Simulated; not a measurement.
Program: an electronic-structure code.

input.yaml

```yaml
crystal:
  periodic: [false, false, false]
  atoms:
    - { symbol: B, position_ang: [0.347905, -0.101663, -0.057498] }
    - { symbol: C, position_ang: [0.691612, 0.048313, 1.477363] }
    - { symbol: H, position_ang: [-0.167364, -0.022427, 2.138263] }
    - { symbol: H, position_ang: [1.451437, -0.654933, 1.808381] }
    - { symbol: H, position_ang: [1.125036, 1.041696, 1.619865] }
    - { symbol: H, position_ang: [1.246113, -0.317284, -0.819511] }
    - { symbol: C, position_ang: [-1.116439, 0.013237, -0.639811] }
    - { symbol: H, position_ang: [-1.475188, -1.005479, -0.814936] }
    - { symbol: H, position_ang: [-1.828076, 0.488942, 0.029044] }
    - { symbol: H, position_ang: [-1.151137, 0.5096, -1.606561] }
magnetization:
  spin_polarized: true
  initial_magnetization: 1
basis:
  gaussian: { orbitals: "6-31G*" }
hamiltonian:
  xc: hf
neb:
  order_check: false
  images: 7
  f_tol: 0.03
  max_iterations: 8
  final_atoms:
    - { symbol: B, position_ang: [-0.30631346, 0.90297437, -1.72089595] }
    - { symbol: C, position_ang: [1.39062586, -0.25679468, 1.90837479] }
    - { symbol: H, position_ang: [0.3931423, -0.59011396, 2.17175759] }
    - { symbol: H, position_ang: [2.05868782, -0.42615255, 2.74482261] }
    - { symbol: H, position_ang: [1.37136198, 0.80030137, 1.67005266] }
    - { symbol: H, position_ang: [1.74266132, -0.81217262, 1.04695018] }
    - { symbol: C, position_ang: [-1.63697803, 0.22106301, -1.25792804] }
    - { symbol: H, position_ang: [-1.46612492, -0.82860144, -1.0168039] }
    - { symbol: H, position_ang: [-2.0306672, 0.71550454, -0.36939398] }
    - { symbol: H, position_ang: [-2.39249667, 0.27399395, -2.04233696] }
  initial_path:
    images:
      - { positions_ang: [[0.347905, -0.101663, -0.057498], [0.691612, 0.048313, 1.477363], [-0.167364, -0.022427, 2.138263], [1.451437, -0.654933, 1.808381], [1.125036, 1.041696, 1.619865], [1.246113, -0.317284, -0.819511], [-1.116439, 0.013237, -0.639811], [-1.475188, -1.005479, -0.814936], [-1.828076, 0.488942, 0.029044], [-1.151137, 0.5096, -1.606561]] }
      - { positions_ang: [[0.2611062, -0.07277218, -0.04299657], [0.78284073, 0.03552676, 1.47259158], [-0.10885389, -0.10614547, 2.05722687], [1.55009381, -0.6664891, 1.80785925], [1.15731598, 1.03397103, 1.68120525], [1.28195019, -0.22281087, -0.62346203], [-1.18288271, 0.00916359, -0.68084107], [-1.58445352, -0.99381267, -0.76359407], [-1.87495259, 0.57800192, -0.09570769], [-1.15826521, 0.405369, -1.67768252]] }
      - { positions_ang: [[0.17430739, -0.04388137, -0.02849514], [0.87406946, 0.02274052, 1.46782016], [-0.05034377, -0.18986393, 1.97619074], [1.64875062, -0.67804521, 1.80733749], [1.18959596, 1.02624606, 1.7425455], [1.31778738, -0.12833775, -0.42741306], [-1.24932641, 0.00509018, -0.72187114], [-1.69371903, -0.98214634, -0.71225214], [-1.92182918, 0.66706183, -0.22045938], [-1.16539342, 0.30113801, -1.74880403]] }
      - { positions_ang: [[0.08750859, -0.01499055, -0.01399371], [0.96529819, 0.00995427, 1.46304875], [0.00816634, -0.2735824, 1.89515461], [1.74740744, -0.68960131, 1.80681574], [1.22187594, 1.01852109, 1.80388576], [1.35362458, -0.03386462, -0.2313641], [-1.31577012, 0.00101677, -0.76290121], [-1.80298455, -0.97048001, -0.66091021], [-1.96870578, 0.75612175, -0.34521108], [-1.17252163, 0.19690701, -1.81992555]] }
      - { positions_ang: [[0.00070979, 0.01390027, 0.00050772], [1.05652691, -0.00283197, 1.45827733], [0.06667646, -0.35730087, 1.81411848], [1.84606425, -0.70115741, 1.80629398], [1.25415592, 1.01079611, 1.86522601], [1.38946177, 0.0606085, -0.03531513], [-1.38221383, -0.00305663, -0.80393128], [-1.91225006, -0.95881368, -0.60956827], [-2.01558237, 0.84518167, -0.46996277], [-1.17964984, 0.09267601, -1.89104706]] }
      - { positions_ang: [[-0.07604603, 0.23616879, -0.4298432], [1.14005165, -0.06632265, 1.57080169], [0.14829292, -0.41550414, 1.90352826], [1.89922014, -0.6324062, 2.04092614], [1.28345744, 0.95817243, 1.81643267], [1.47776166, -0.15758678, 0.2352512], [-1.44590488, 0.05297328, -0.91743047], [-1.80071878, -0.92626062, -0.71137718], [-2.01935357, 0.81276239, -0.44482057], [-1.48286155, 0.1380055, -1.92886954]] }
      - { positions_ang: [[-0.15280184, 0.45843732, -0.86019412], [1.22357639, -0.12981332, 1.68332606], [0.22990938, -0.47370741, 1.99293804], [1.95237603, -0.56365498, 2.2755583], [1.31275895, 0.90554874, 1.76763934], [1.56606154, -0.37578206, 0.50581753], [-1.50959593, 0.10900319, -1.03092966], [-1.68918749, -0.89370756, -0.81318609], [-2.02312478, 0.7803431, -0.41967837], [-1.78607325, 0.18333498, -1.96669201]] }
      - { positions_ang: [[-0.22955765, 0.68070585, -1.29054503], [1.30710112, -0.193304, 1.79585042], [0.31152584, -0.53191069, 2.08234781], [2.00553193, -0.49490376, 2.51019045], [1.34206046, 0.85292506, 1.718846], [1.65436143, -0.59397734, 0.77638385], [-1.57328698, 0.1650331, -1.14442885], [-1.57765621, -0.8611545, -0.91499499], [-2.02689599, 0.74792382, -0.39453618], [-2.08928496, 0.22866446, -2.00451449]] }
      - { positions_ang: [[-0.30631346, 0.90297437, -1.72089595], [1.39062586, -0.25679468, 1.90837479], [0.3931423, -0.59011396, 2.17175759], [2.05868782, -0.42615255, 2.74482261], [1.37136198, 0.80030137, 1.67005266], [1.74266132, -0.81217262, 1.04695018], [-1.63697803, 0.22106301, -1.25792804], [-1.46612492, -0.82860144, -1.0168039], [-2.0306672, 0.71550454, -0.36939398], [-2.39249667, 0.27399395, -2.04233696]] }
```

Command:

```bash
$ dft run input.yaml --threads 1 --pin off --max-ram 2048MiB --backend cpu --events-out ev --progress --plain --runs-dir out
```

What does the program answer?

The program refused the input.

```
Error: a molecule whose nuclei and cores have a total charge of 24 cannot have a net charge of 0 together with 1 unpaired electrons
```

Run time: the run behind this (10 atoms in its input) lasted 0.03 s of wall time on one thread of Intel Xeon 6975P-C (Granite Rapids). The host was shared, so the time is rough. The program was a development build.
